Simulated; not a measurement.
Isomers of C8H18, relaxed with PBE0-D4/def2-TZVP; electronic energies, one conformer each and not always the lowest. Functionals use def2-TZVPP; CBS adds triple-zeta CCSD(T) − MP2 to the MP2 limit of def2-TZVPP and def2-QZVPP.

Task: Order them by energy at frozen-core CCSD(T)/CBS, lowest first. (An estimate is asked.)
A. `CC(C)C(C)C(C)C`
B. `CCCCC(C)(C)C`
C. `CCC(C)(C)C(C)C`
D. `CC[C@@H](C)[C@H](C)CC`

Result: B (0.0 kcal/mol), C (1.5 kcal/mol), D (2.6 kcal/mol), A (3.6 kcal/mol).

Task: How do B3LYP, B2PLYP, B3LYP-D4, PBE0-D4 place them (kcal/mol, against `CCCCC(C)(C)C`)? (Estimate.)

Result: the program gave:
| isomer | B3LYP | B2PLYP | B3LYP-D4 | PBE0-D4 |
| --- | --- | --- | --- | --- |
| `CC(C)C(C)C(C)C` | 5.4 | 4.6 | 3.6 | 3.7 |
| `CCC(C)(C)C(C)C` | 5.0 | 3.4 | 2.2 | 2.1 |
| `CC[C@@H](C)[C@H](C)CC` | 3.1 | 3.0 | 2.2 | 2.3 |

B3LYP here is the variant with VWN-RPA as its local correlation; programs differ in this.

Wall-clock times of runs on species here (26 atoms): PBE0-D4/def2-TZVPP single point (4 runs), 1.8 to 3.6 s each; CCSD(T)/def2-TZVPP single point (4 runs), 22 to 31 s each. They ran on one NVIDIA H100 GPU, with 6 threads (processor not recorded). Some GPUs were shared, and the program was a development build.
